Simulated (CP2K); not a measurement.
# MP2/6-311+G(d,p) run of C3O2 (carbon suboxide)

Aim: the energy change on altering one bond length of C3O2 (carbon suboxide) at MP2/6-311+G**, from 2 runs. 

The results are computed with CP2K 2026.2.

### Step 1. The system as given

C3O2: 5 atoms, total charge 0, spin state singlet. SMILES: `O=C=C=C=O`. The coordinates come from a PBE0-D4/def2-TZVP relaxation.

Bond lengths: O1–C2 1.155 Å, C2–C3 1.272 Å, C3–C4 1.272 Å, C4–O5 1.155 Å. Angles: O1–C2–C3 180.0°, C2–C3–C4 179.9°, C3–C4–O5 180.0°.

### Step 2. The energy at MP2/6-311+G(d,p)

File molecule.xyz:

```xyz
5

O      0.309400    -2.066800     1.252900
C      0.166300    -1.090000     0.652600
C      0.008600    -0.014800    -0.008100
C     -0.146600     1.060500    -0.669200
O     -0.287900     2.037500    -1.269700
```

File job.inp:

```
&global
    project job
    run_type ENERGY
    print_level MEDIUM
&end

&force_eval
    method QS
    &dft
        basis_set_file_name ./6_311pgss.basis
        potential_file_name POTENTIAL
        # Quickstep
        &qs
            method GAPW
            eps_default 1.0E-10
        &end
        &mgrid
            cutoff 280
            rel_cutoff 50
            ngrids 4
        &end
        # no periodic images
        &poisson
            periodic NONE
            poisson_solver MULTIPOLE
        &end
        &scf
            scf_guess ATOMIC
            eps_scf 1.0E-06
            max_scf 40
            &ot
                minimizer DIIS
                preconditioner FULL_ALL
            &end
            &outer_scf
                eps_scf 1.0E-06
                max_scf 8
            &end
        &end
        &xc
            &xc_functional NONE
            &end
            # exact exchange
            &hf
                fraction 1
                &screening
                    eps_schwarz 1.0E-10
                &end
                &memory
                    max_memory 1050
                &end
            &end
            # correlation from orbitals
            &wf_correlation
                &mp2
                    method DIRECT_CANONICAL
                &end
                memory 900
            &end
        &end
        &print
            &moments
                periodic F
                reference COM
                max_moment 1
            &end
            &mo_cubes
                nlumo 3
                nhomo -1
                write_cube F
            &end
            &lowdin ON
            &end
            &hirshfeld OFF
            &end
        &end
    &end
    # structure
    &subsys
        &cell
            abc 9.2 12.7 11.1
            periodic NONE
        &end
        &topology
            coord_file_name molecule.xyz
            coord_file_format XYZ
            &center_coordinates
            &end
        &end
        &kind O
            basis_set 6-311pGss
            potential ALL
            lebedev_grid 194
            radial_grid 100
        &end
        &kind C
            basis_set 6-311pGss
            potential ALL
            lebedev_grid 194
            radial_grid 100
        &end
    &end
&end
```

Launch:

```bash
$ OMP_NUM_THREADS=1 cp2k.psmp -i job.inp > job.out 2>&1
```

The log of the run:

```text
CP2K| version string:                                       CP2K version 2026.2
[...]
 GLOBAL| Method name                                                        CP2K
[...]
 GLOBAL| Run type                                                         ENERGY
[...]
 DFT| Spin restricted Kohn-Sham (RKS) calculation                            RKS
 DFT| Multiplicity                                                             1
[...]
 DFT| Charge                                                                   0
[...]
 QS| Method:                                                                GAPW
[...]
 QS| Density cutoff [a.u.]:                                                140.0
[...]
 QS| Relative density cutoff [a.u.]:                                        25.0
[...]
                             - Atoms:                                          5
[...]
                             - Spherical basis functions:                    110
[...]
 Number of electrons:                                                         34
[...]
     1 OT DIIS     0.15E+00    2.9     0.26825452      -248.3283852079 -2.48E+02
[...]
    39 OT DIIS     0.15E+00    0.5     0.00000087      -263.3501026538 -1.16E-09
  *** SCF run converged in    39 steps ***
[...]
  Overlap energy of the core charge distribution:               0.00004775527088
  Self energy of the core charge distribution:               -233.15848031289073
  Core Hamiltonian energy:                                    -35.47869386690555
  Hartree energy:                                              49.89559740168913
  Exchange-correlation energy:                                  0.00000000000000
  Hartree-Fock Exchange energy:                               -31.92486798065548
[...]
                     Mulliken Population Analysis
 #  Atom  Element  Kind  Atomic population                           Net charge
       1     O        1          8.290446                             -0.290446
       2     C        2          6.996911                             -0.996911
       3     C        2          3.424563                              2.575437
       4     C        2          6.997597                             -0.997597
       5     O        1          8.290482                             -0.290482
 # Total charge                             34.000000                  0.000000
[...]
 *** WARNING in population_analyses.F:191 :: Overlap matrix exhibits    ***
 *** linear dependencies. At least some eigenvalues have been quenched. ***
[...]
  Dipole moment [Debye]
    X=  0.1129985E-02 Y= -0.6880752E-03 Z=  0.8699739E-05  Total=      0.0013230
[...]
 WARNING : did not converge in ot_eigensolver
 number of iterations          299  exceeded maximum
 current gradient / target gradient   3.9176938607433996E-004  /    1.0000000000000001E-005
[...]
 HOMO - LUMO gap [eV] :   12.760555
[...]
 ENERGY| Total FORCE_EVAL ( QS ) energy [hartree]           -264.225834780325044
[...]
```

Run time: 32 s. Hardware: 1 thread of Arm Neoverse V2, shared host; peak memory 0.69 GiB.

### Step 3. The distorted shape, same level

File qs.inp:

```
&GLOBAL
  PROJECT qs
  RUN_TYPE ENERGY
  PRINT_LEVEL MEDIUM
&END

&FORCE_EVAL
  METHOD QUICKSTEP
  &DFT
    BASIS_SET_FILE_NAME ./6_311pgss.basis
    POTENTIAL_FILE_NAME POTENTIAL
    &QS
      METHOD GAPW
      EPS_DEFAULT 1.0E-10
    &END
    &MGRID
      CUTOFF 280
      REL_CUTOFF 50
      NGRIDS 4
    &END
    &POISSON
      PERIODIC NONE
      POISSON_SOLVER MULTIPOLE
    &END
    &SCF
      SCF_GUESS ATOMIC
      EPS_SCF 1.0E-06
      MAX_SCF 40
      &OT
        MINIMIZER CG
        PRECONDITIONER FULL_SINGLE_INVERSE
      &END
      &OUTER_SCF
        EPS_SCF 1.0E-06
        MAX_SCF 5
      &END
    &END
    &XC
      &XC_FUNCTIONAL NONE
      &END
      &HF
        FRACTION 1
        &SCREENING
          EPS_SCHWARZ 1.0E-10
        &END
        &MEMORY
          MAX_MEMORY 1050
        &END
      &END
      &WF_CORRELATION
        &MP2
          METHOD DIRECT_CANONICAL
        &END
        MEMORY 900
      &END
    &END
    &PRINT
      &MOMENTS
        PERIODIC F
        REFERENCE COM
        MAX_MOMENT 1
      &END
      &MO_CUBES
        NLUMO 1
        NHOMO -1
        WRITE_CUBE F
      &END
      &LOWDIN ON
      &END
      &HIRSHFELD OFF
      &END
      &MO_MOLDEN ON
        NDIGITS 8
        NLUMO 1
      &END
    &END
  &END
  &SUBSYS
    &CELL
      ABC 9.3 13.5 11.6
      PERIODIC NONE
    &END
    &COORD
      O      0.423875    -2.848205     1.733119
      C      0.166300    -1.090000     0.652600
      C      0.008600    -0.014800    -0.008100
      C     -0.146600     1.060500    -0.669200
      O     -0.287900     2.037500    -1.269700
    &END
    &TOPOLOGY
      &CENTER_COORDINATES
      &END
    &END
    &KIND O
      BASIS_SET 6-311pGss
      POTENTIAL ALL
      LEBEDEV_GRID 194
      RADIAL_GRID 100
    &END
    &KIND C
      BASIS_SET 6-311pGss
      POTENTIAL ALL
      LEBEDEV_GRID 194
      RADIAL_GRID 100
    &END
  &END
&END
```

Launch:

```bash
$ OMP_NUM_THREADS=1 cp2k.psmp -i qs.inp -o qs.out
```

The log of the run:

```text
CP2K| version string:                                       CP2K version 2026.2
[...]
 GLOBAL| Method name                                                        CP2K
[...]
 GLOBAL| Run type                                                         ENERGY
[...]
 DFT| Spin restricted Kohn-Sham (RKS) calculation                            RKS
 DFT| Multiplicity                                                             1
[...]
 DFT| Charge                                                                   0
[...]
 QS| Method:                                                                GAPW
[...]
 QS| Density cutoff [a.u.]:                                                140.0
[...]
 QS| Relative density cutoff [a.u.]:                                        25.0
[...]
                             - Atoms:                                          5
[...]
                             - Spherical basis functions:                    110
[...]
 Number of electrons:                                                         34
[...]
     1 OT CG       0.80E-01    2.8     0.51584707      -241.1152725901 -2.41E+02
[...]
    14 OT CG       0.89E-02    0.5     0.00000094      -263.0841688585 -1.10E-09
  *** SCF run converged in    14 steps ***
[...]
  Overlap energy of the core charge distribution:               0.00004044492621
  Self energy of the core charge distribution:               -233.15848031289073
  Core Hamiltonian energy:                                    -36.17689666260232
  Hartree energy:                                              50.71903393680743
  Exchange-correlation energy:                                  0.00000000000000
  Hartree-Fock Exchange energy:                               -31.69584136112070
[...]
                     Mulliken Population Analysis
 #  Atom  Element  Kind  Atomic population                           Net charge
       1     O        1          8.059174                             -0.059174
       2     C        2          8.926961                             -2.926961
       3     C        2          2.404358                              3.595642
       4     C        2          6.399498                             -0.399498
       5     O        1          8.210008                             -0.210008
 # Total charge                             34.000000                 -0.000000
[...]
 *** WARNING in population_analyses.F:191 :: Overlap matrix exhibits    ***
 *** linear dependencies. At least some eigenvalues have been quenched. ***
[...]
  Dipole moment [Debye]
    X= -0.4529488E+00 Y=  0.3069296E+01 Z= -0.1894788E+01  Total=      3.6353768
[...]
 HOMO - LUMO gap [eV] :   12.801482
[...]
 ENERGY| Total FORCE_EVAL ( QS ) energy [hartree]           -263.910693873869036
[...]
```

It took 3 min on 1 thread of Arm Neoverse V2, shared host; peak memory 0.71 GiB.

### Step 4. What came out

Level: MP2/6-311+G**.

| quantity | value |
| --- | --- |
| first shape: total energy | -264.22583 Eh |
| first shape: dipole moment (of the density that the program reports) | 0.00 D |
| first shape: HOMO energy (Hartree–Fock orbitals) | -11.16 eV |
| first shape: LUMO energy (Hartree–Fock orbitals) | 1.60 eV |
| first shape: HOMO–LUMO gap (Hartree–Fock orbitals) | 12.76 eV |
| first shape: correlation energy | -875.7 mEh |
| distorted shape: total energy | -263.91069 Eh |
| distorted shape: dipole moment (of the density that the program reports) | 3.64 D |
| distorted shape: HOMO energy (Hartree–Fock orbitals) | -12.72 eV |
| distorted shape: LUMO energy (Hartree–Fock orbitals) | 0.08 eV |
| distorted shape: HOMO–LUMO gap (Hartree–Fock orbitals) | 12.80 eV |
| distorted shape: correlation energy | -826.5 mEh |
| energy change with the O1–C2 bond stretched from 1.155 to 2.080 Å | 8.575 eV |

**Reading.** With the O1–C2 bond stretched from 1.155 to 2.080 Å the energy rises by 8.58 eV (827 kJ/mol). The first shape isn't relaxed at this level, so the change isn't measured from a minimum. A restricted reference can't describe the breaking bond well at this length.
